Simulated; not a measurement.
in.yaml

```yaml
crystal:
  periodic: [false, false, false]
  atoms:
    - {symbol: Si, position_ang: [0.000000, 0.000000, 0.196183]}
    - {symbol: B, position_ang: [0.000000, 0.000000, -2.099231]}
    - {symbol: H, position_ang: [0.000000, 0.000000, 1.903047]}
basis:
  gaussian: {orbitals: 6-31G}
correlation: {active_space: {window: {electrons: 40, orbitals: 30}}}
accuracy: high
scf: {lower_state_search: light}
```

```sh
$ dft run in.yaml --threads 1 --pin off --events-out ev --progress --plain --max-ram 2393MiB
```

One thing in this input was set wrong on purpose, beside settings that are merely unusual. What is the gravest fault, and what does the program do?

Impossible active window. How the run ends: stopped by an error.
```
508 factors; integrals over basis functions are off by at most 3.7e-9 eV
mean field evaluation 1: about -8540.4045 eV, gradient 9.4e0 eV
mean field evaluation 2: about -8540.4057 eV, gradient 9.4e0 eV
mean field evaluation 4: about -8541.1145 eV, gradient 1.2e0 eV
mean field evaluation 8: about -8541.1383 eV, gradient 6.2e-3 eV
mean field evaluation 16: about -8540.8460 eV, gradient 6.2e0 eV
mean field -8541.13826265 eV, -313.8810417609 hartree, gradient 1.5e-8 eV, S^2 0.000000; 2 other end points of the search recorded, 0 dependent functions left out
reference -8541.13826265 eV, -313.8810417609 hartree; 10, 10 occupied and 14, 14 virtual orbitals, 508 factors
Error: 40 electrons in 30 orbitals form no window around the highest filled level of the reference
```

Timing: the run behind this (3 atoms in its input) lasted 0.24 s of wall time on one thread of Arm Neoverse V1. The host was shared with other jobs. The program was a development build.
